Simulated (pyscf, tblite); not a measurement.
**Routes from `[Cl][Ga]` [singlet] + `[FH]`**

Candidate steps break at most two bonds and form at most two. Each was searched with GFN2-xTB (tblite) first. Single points on ωB97X-D3(BJ)/def2-SVP structures (PySCF, gas phase). Correlated levels are frozen-core, on RHF or UHF. ΔMP2 is the change of the MP2 total energy from the triple- to the quadruple-zeta basis. Energies: CCSD(T)/def2-TZVPP + ΔMP2(QZVPP), kcal/mol, from the separated reactants, singlet surface; ΔG‡ with ideal gas, 1 atm, RRHO with modes under 100 cm⁻¹ raised to 100, one conformer, R ln 2 for chiral ones without a mode under 150 cm⁻¹.

| products | type | ΔE‡ | ΔE | ΔG‡ 298 K | ΔG‡ 900 K | ν‡ (cm⁻¹) |
|---|---|---|---|---|---|---|
| F–Ga [singlet] + HCl | four-centre exchange | 4.8 | +5.1 | – | – | 411i |
| F–GaH–Cl | insertion | 37.4 | -18.3 | 43.0 | 60.1 | 1391i |

A dash marks a saddle under its separated products, where this table gives no free-energy barrier. Row 1: On the reactant side the descent ends in a bound adduct, 8.2 kcal/mol under the separated species and 10.8 kcal/mol under the saddle at ωB97X-D3(BJ)/def2-TZVP. On the product side the descent ends in a complex, 7.2 kcal/mol under the separated species and 3.5 kcal/mol under the saddle at ωB97X-D3(BJ)/def2-TZVP. 

Candidates for which no direct saddle was found, with how the search ended (this doesn't prove that none exists):
- GaH + F–Cl: no maximum along the driven path

Plain bond fissions and candidates not yet searched are not listed, and one of them may be faster. Each barrier is that of the saddle found; lower ones may exist. The CCSD(T) − MP2 part came from the unnamed code, without density fitting, on the same reference. The frozen core leaves the outer d or s,p core shells of the metals and heavy elements correlated in the MP2 and CC values, and def2-TZVPP describes them poorly, which can shift differences by a few kcal/mol. Elements up to Kr have no core potential and no relativistic terms here.
